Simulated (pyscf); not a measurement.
Four-centre exchange: HS–Zn–SH (SMILES [SH][Zn][SH]) + H₂O (SMILES O) -> HO–S–Zn–SH (SMILES O[S][Zn][SH]) + H₂ (SMILES [H][H])

Gas phase, singlet surface, charge 0. Bonds broken: S1–H4, O6–H7. Bonds formed: S1–O6, H4–H7. Optimised with ωB97X-D3(BJ)/def2-SVP in PySCF.

Transition state (Å):

```xyz
8

S     -0.6010     1.4788     1.0866
Zn     0.3644    -0.1108    -0.3162
S      1.6326    -0.4292    -2.0564
H     -2.3015     0.7634     1.6564
H      1.5029    -1.7706    -2.0050
O     -0.6745    -0.9688     1.0659
H     -1.9884     0.0175     1.5625
H     -0.1500    -1.2517     1.8297
```

One imaginary mode, 1303i cm⁻¹; descent along it reached the two sides named, in the forms told below.

| bond | change | reactant side (Å) | saddle | product side |
|---|---|---|---|---|
| S1–H4 | breaks | 1.350 | 1.931 | 3.8 |
| O6–H7 | breaks | 0.972 | 1.716 | 2.419 |
| S1–O6 | forms | 3.1 | 2.449 | 1.726 |
| H4–H7 | forms | 2.8 | 0.814 | 0.762 |

Electronic energies relative to the separated reactants (kcal/mol):

| level | barrier | reaction energy | reverse barrier |
|---|---|---|---|
| ωB97X-D3(BJ)/def2-TZVP | 97.0 | +40.2 | 56.8 |
| PBE/def2-TZVP | 87.2 | +37.9 | 49.3 |
| r²SCAN/def2-TZVP | 91.4 | +39.6 | 51.8 |
| B3LYP-D3(BJ)/def2-TZVP | 91.4 | +38.9 | 52.4 |
| PBE0-D3(BJ)/def2-TZVP | 95.6 | +41.3 | 54.3 |
| M06-2X/def2-TZVP | 95.8 | +39.6 | 56.2 |
| ωB97M-D3(BJ)/def2-TZVP | 95.8 | +41.0 | 54.8 |
| HF/def2-TZVP | 111.9 | +46.6 | 65.3 |

With ωB97M-D3(BJ)/def2-TZVP energies and thermal terms (ideal gas, 1 atm, RRHO with modes under 100 cm⁻¹ raised to 100, one conformer, R ln 2 for chiral ones without a mode under 150 cm⁻¹), in kcal/mol:

| T (K) | ΔH‡ | ΔG‡ | ΔH | ΔG |
|---|---|---|---|---|
| 298 | 92.3 | 102.4 | +38.2 | +39.5 |
| 600 | 93.1 | 112.3 | +39.1 | +40.6 |
| 900 | 94.2 | 121.7 | +39.9 | +41.2 |
| 1200 | 95.2 | 130.7 | +40.6 | +41.5 |

On the reactant side the descent ends in an adduct with a O–Zn contact (not fully relaxed), 12.5 kcal/mol under the separated species and 109.5 kcal/mol under the saddle at ωB97X-D3(BJ)/def2-TZVP. The same reactants have a lower exit, to H₂S + HO–Zn–SH (highest point, the separated products, at +13.6 kcal/mol at ωB97M-D3(BJ)/def2-TZVP, against +95.8 kcal/mol here). This is the saddle that the search found; another between the same sides may lie lower. One closed-shell reference is unstable to symmetry breaking; treat the single-reference values with care. Elements up to Kr have no core potential and no relativistic terms here.
